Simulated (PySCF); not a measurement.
Several orderings of computed values.

Species are written as SMILES; each is one conformer at its optimised geometry, gas phase, non-relativistic unless stated; the electronic structure was computed with PySCF and density fitting.

The conformers computed, where there is a choice (atom-mapped SMILES and torsion angles):
- `[CH3:1]/[N:2]=[CH:3]\[C:4]1=[CH:5][CH:6]=[CH:7][C:8]12[CH2:9][CH2:10]2`: N2–C3–C4–C5 -24°
- `[CH3:1][CH:2]([CH3:3])[Si@H:4]([F:5])[SiH2:6][PH2:7]`: C1–C2–Si4–F5 -175°, C2–Si4–Si6–P7 174°, H–P7–Si6–Si4 50°, H–P7–Si6–Si4 -43°
- `[CH2:1]=[CH:2][CH2:3][Cl:4]`: C1–C2–C3–Cl4 -114°
- `[CH3:1][C:2]#[C:3][Si@@:4]1([CH2:5][SiH3:6])[CH2:7][CH2:8][NH:9]1`: C3–Si4–C5–Si6 -169°
- `[CH:1]#[C:2][CH2:3][N:4]([CH3:5])[SiH2:6]/[CH:7]=[CH:8]\[SiH3:9]`: C2–C3–N4–C5 69°, C3–N4–Si6–C7 -158°, N4–Si6–C7–C8 -172°
- `[CH:1]#[C:2][CH2:3][NH:4][c:5]1[cH:6][cH:7][n:8][s:9]1`: C2–C3–N4–C5 -73°, C3–N4–C5–C6 165°
- `[F:1][C:2]([F:3])[NH:4][SiH3:5]`: F1–C2–N4–Si5 12°
- `[CH2:1]=[CH:2][CH2:3][c:4]1[cH:5][o:6][c:7]([S-:8])[cH:9]1`: C1–C2–C3–C4 -118°, C2–C3–C4–C5 78°
- `[CH3:1][C:2]#[C:3][C@@H:4]([SiH3:5])/[C:6]([F:7])=[CH:8]\[F:9]`: C3–C4–C6–F7 146°
- `[CH2:1]=[CH:2][C:3](=[CH2:4])[O:5][SiH2:6][CH2:7][SiH3:8]`: C1–C2–C3–C4 177°, C2–C3–O5–Si6 -177°, C3–O5–Si6–C7 74°, O5–Si6–C7–Si8 -69°

**Question.** Rank by HOMO energy, lowest first (PBE0/pcSseg-1 at GFN2-xTB geometries).
A. `C/N=C\C1=CC=CC12CC2`
B. `CC(C)[Si@H](F)[SiH2]P`
C. `C=CCCl`
D. `C#CCN(C)[SiH2]/C=C\[SiH3]`
E. `CC#C[Si@@]1(C[SiH3])CCN1`

**Answer.** C (-7.97 eV), B (-7.32 eV), D (-6.66 eV), E (-6.49 eV), A (-6.29 eV).

**Question.** By how much do the two ends of that ranking differ?

**Answer.** By 1.68 eV, between `C/N=C\C1=CC=CC12CC2` and `C=CCCl`.

**Question.** Rank by smallest rotational constant, highest first (GFN2-xTB).
A. `C#CCNc1ccns1`
B. `c1(cc1)=O`
C. `ClCC=C`
D. `F[C](F)N[SiH3]` [radical]
E. `CC#C[Si@@]1(C[SiH3])CCN1`
F. `C/N=C\C1=CC=CC12CC2`
G. `C#CCN(C)[SiH2]/C=C\[SiH3]`
H. `C=CCc1coc([S-])c1`

**Answer.** B (6.355 GHz), C (2.789 GHz), D (1.951 GHz), A (0.874 GHz), F (0.798 GHz), H (0.599 GHz), E (0.504 GHz), G (0.433 GHz).

**Question.** By how much do the two ends of that ranking differ?

**Answer.** By 5.922 GHz, between `O=c1cc1` and `C#CCN(C)[SiH2]/C=C\[SiH3]`.

**Question.** Rank by dipole moment, highest first (PBE0/pcSseg-1 at GFN2-xTB geometries).
A. `C#CCN(C)[SiH2]/C=C\[SiH3]`
B. `C#CCNc1ccns1`
C. `C/N=C\C1=CC=CC12CC2`
D. `CC(C)[Si@H](F)[SiH2]P`

**Answer.** B (3.97 D), C (2.49 D), D (1.94 D), A (1.06 D).

**Question.** Rank by HOMO–LUMO gap, lowest first (PBE0/pcSseg-1 at GFN2-xTB geometries).
A. `C#CCN(C)[SiH2]/C=C\[SiH3]`
B. `C=CC(=C)O[SiH2]C[SiH3]`
C. `C#CCNC1=CC=NS1`
D. `CC(C)[Si@H](F)[SiH2]P`
E. `CC#C[C@@H]([SiH3])/C(F)=C\F`

**Answer.** A (5.70 eV), B (5.86 eV), C (6.03 eV), D (6.71 eV), E (7.05 eV).

Run times: 11 timed runs behind this (inputs of 6 to 22 atoms) took 5.4 s to 1.7 min of wall time each (median 33 s), on one thread of various Arm Neoverse and Intel Xeon processors (where recorded). Some hosts were shared with other jobs.
